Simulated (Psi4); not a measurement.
# BPNH5 (SMILES NBP) at CCSD/def2-SVPD

Aim: the vertical singlet–triplet gap of BPNH5 at CCSD/def2-SVPD, from 2 runs. 

The results are computed with Psi4 1.11.

1 further run of the same task is left out (set aside as unsound or not needed).

## Step 1: The molecule

BPNH5 has 8 atoms, charge 0, and is taken as a singlet. As SMILES, `NBP`. Geometry: relaxed at GFN2-xTB. This is one conformer, not always the lowest.

Bond lengths: N1–B2 1.379 Å, B2–P3 1.910 Å, N1–H4 1.008 Å, N1–H5 1.007 Å, B2–H6 1.171 Å, P3–H7 1.385 Å, P3–H8 1.383 Å. Angles: N1–B2–P3 120.2°, N1–B2–H6 119.5°, P3–B2–H6 120.1°, B2–N1–H4 123.6°, B2–N1–H5 123.9°, B2–P3–H7 97.7°, B2–P3–H8 96.7°, H4–N1–H5 112.5°, H7–P3–H8 93.4°.

## Step 2: The energy at CCSD/def2-SVPD

The input, bh5np.xyz:

```xyz
8
BH5NP
N     -1.055670     0.633790    -0.404050
B      0.280630     0.554470    -0.074010
P      1.178110    -1.131910    -0.098650
H     -1.621670    -0.167900    -0.634830
H     -1.567550     1.498310    -0.467360
H      0.878460     1.535790     0.153450
H      0.134160    -1.906000     0.381060
H      1.773530    -1.016540     1.144390
```

The input, run.py:

```python
import numpy as np
from ase.calculators.psi4 import Psi4
from ase.io import read

a = read('bh5np.xyz')
calc = Psi4(atoms=a, method='ccsd', basis='def2-SVPD', memory='1600MB', num_threads=1, charge=0, multiplicity=1, label='psi4-calc', reference='rhf')
calc.psi4.set_options({'puream': True, 'e_convergence': 1e-09, 'd_convergence': 1e-08, 'scf_type': 'pk', 'num_frozen_docc': 7})
a.calc = calc

print(f'energy: {a.get_potential_energy():.6f} eV')
```

Launch:

```console
$ python run.py
```

psi4-calc.dat:

```text
[...]
  Running in c1 symmetry.
[...]
  Nuclear repulsion =   92.828694112949151
[...]
  Multiplicity = 1
[...]
  Nalpha       = 16
  Nbeta        = 16
[...]
    Number of basis functions: 104
[...]
   @RHF iter   1:  -422.55630021124193   -5.66952e-01   3.93634e-03 ADIIS/DIIS
[...]
   @RHF iter  12:  -422.66184668803555   -4.14957e-12   3.58227e-09 DIIS
[...]
    Orbital Energies [Eh]
    ---------------------
    Doubly Occupied:
       1A    -79.887577     2A    -15.568116     3A     -7.603663
       4A     -7.457940     5A     -5.357458     6A     -5.356849
       7A     -5.355900     8A     -1.159805     9A     -0.849928
      10A     -0.712759    11A     -0.689145    12A     -0.562726
      13A     -0.504076    14A     -0.467124    15A     -0.437713
      16A     -0.352934
[...]
  @RHF Final Energy:  -422.66184668803555
   => Energetics <=
    Nuclear Repulsion Energy =             92.8286941129491510
    One-Electron Energy =                -766.3336580584880267
    Two-Electron Energy =                 250.8431172575032804
    Total Energy =                       -422.6618466880355527
[...]
 Multipole Moments:
 ------------------------------------------------------------------------------------
     Multipole            Electronic (a.u.)      Nuclear  (a.u.)        Total (a.u.)
 ------------------------------------------------------------------------------------
 L = 1.  Multiply by 2.5417464519 to convert [e a0] to [Debye]
 Dipole X            :          1.9782112           -2.8497847           -0.8715735
 Dipole Y            :         -1.0695411            1.3854797            0.3159386
 Dipole Z            :         -1.0451655            1.1152534            0.0700878
 Magnitude           :                                                    0.9297150
[...]
      * MP2 total energy                      = -423.064239027335532
[...]
      * CCSD total energy                     = -423.107328493206296
```

Standard output:

```text
Memory set to   1.490 GiB by Python driver.
  Threads set to 1 by Python driver.

  Memory set to   1.490 GiB by Python driver.
  Threads set to 1 by Python driver.
energy: -11513.336845 eV
```

It took 34 s on 1 thread of Intel Xeon Platinum 8259CL at 2.50GHz (Skylake/Cascade Lake), shared host; peak memory 1.1 GiB.

## Step 3: The triplet

The input, bh5np.inp:

```
memory 1.6 GB

molecule {
  0 3
  N
  B 1 1.378737
  P 2 1.910486 1 120.19876
  H 1 1.008128 2 123.5871 3 2.28869
  H 1 1.00669 4 112.52246 2 178.35158
  H 2 1.171379 1 119.53414 5 0.15615
  H 3 1.385341 2 97.74474 6 146.8986
  H 3 1.383107 7 93.4288 2 97.26443
  symmetry c1
  no_reorient
  no_com
}

set basis def2-SVPD
set reference uhf
set puream true
set e_convergence 1e-09
set d_convergence 1e-08
set scf_type pk
set num_frozen_docc 7
set maxiter 200

energy_value = energy("ccsd")
print_variables()
```

Launch:

```console
$ psi4 -i bh5np.inp -o bh5np.out -n 1
```

bh5np.out:

```text
[...]
  Running in c1 symmetry.
[...]
  Nuclear repulsion =   92.828677993455955
[...]
  Multiplicity = 3
[...]
  Nalpha       = 17
  Nbeta        = 15
[...]
    Number of basis functions: 104
[...]
   @UHF iter   1:  -422.29453872048879   -3.05190e-01   4.98217e-03 ADIIS/DIIS
[...]
   @UHF iter  22:  -422.47701617183111   -3.75167e-11   7.99113e-09 DIIS
[...]
   @S^2 Observed:                2.012459971E+00
[...]
    Orbital Energies [Eh]
    ---------------------
    Alpha Occupied:
       1A    -79.992934     2A    -15.525098     3A     -7.564173
       4A     -7.557287     5A     -5.465602     6A     -5.454402
       7A     -5.452893     8A     -1.129257     9A     -0.927375
      10A     -0.696317    11A     -0.661936    12A     -0.584098
      13A     -0.540231    14A     -0.517601    15A     -0.449813
      16A     -0.440715    17A     -0.153524
    Alpha Virtual:
      18A      0.081132    19A      0.115222    20A      0.124460
      21A      0.139620    22A      0.147013    23A      0.180398
      24A      0.199521    25A      0.209630    26A      0.216733
[...]
  @UHF Final Energy:  -422.47701617183111
   => Energetics <=
    Nuclear Repulsion Energy =             92.8286779934559547
    One-Electron Energy =                -765.3609951441147814
    Two-Electron Energy =                 250.0553009788277450
    Total Energy =                       -422.4770161718311101
  UHF NO Occupations:
  HONO-2 :   15  A 1.9965907
  HONO-1 :   16  A 1.0000000
[...]
 Multipole Moments:
 ------------------------------------------------------------------------------------
     Multipole            Electronic (a.u.)      Nuclear  (a.u.)        Total (a.u.)
 ------------------------------------------------------------------------------------
 L = 1.  Multiply by 2.5417464519 to convert [e a0] to [Debye]
 Dipole X            :          1.4214901           -1.5679328           -0.1464427
 Dipole Y            :         -2.4790697            1.4820806           -0.9969891
 Dipole Z            :          2.5735215           -2.5748098           -0.0012883
 Magnitude           :                                                    1.0076877
[...]
      * MP2 total energy                      = -422.865653930659562
[...]
      * CCSD total energy                     = -422.910759497959134
[...]
```

Run time: 2.6 min. Hardware: 1 thread of Intel Xeon Platinum 8259CL at 2.50GHz (Skylake/Cascade Lake), shared host; peak memory 1.1 GiB.

## Step 4: Summary of results

At CCSD/def2-SVPD, 7 core orbitals frozen:

| quantity | value |
| --- | --- |
| singlet: total energy | -423.10733 Eh |
| singlet: HOMO energy (Hartree–Fock orbitals) | -9.60 eV |
| singlet: LUMO energy (Hartree–Fock orbitals) | 2.05 eV |
| singlet: HOMO–LUMO gap (Hartree–Fock orbitals) | 11.66 eV |
| singlet: correlation energy (7 core orbitals frozen) | -445.5 mEh |
| singlet: T1 diagnostic | 0.014 |
| triplet: total energy | -422.91076 Eh |
| triplet: HOMO energy (Hartree–Fock orbitals) (highest over α and β) | -4.18 eV |
| triplet: LUMO energy (Hartree–Fock orbitals) (lowest over α and β) | -0.94 eV |
| triplet: correlation energy (7 core orbitals frozen) | -433.7 mEh |
| triplet: ⟨S²⟩ of the reference determinant | 2.012 |
| triplet: T1 diagnostic | 0.041 |
| vertical energy of the triplet above the singlet | 5.349 eV |

What this shows: At this shape the triplet lies 5.35 eV (516 kJ/mol) above the singlet.
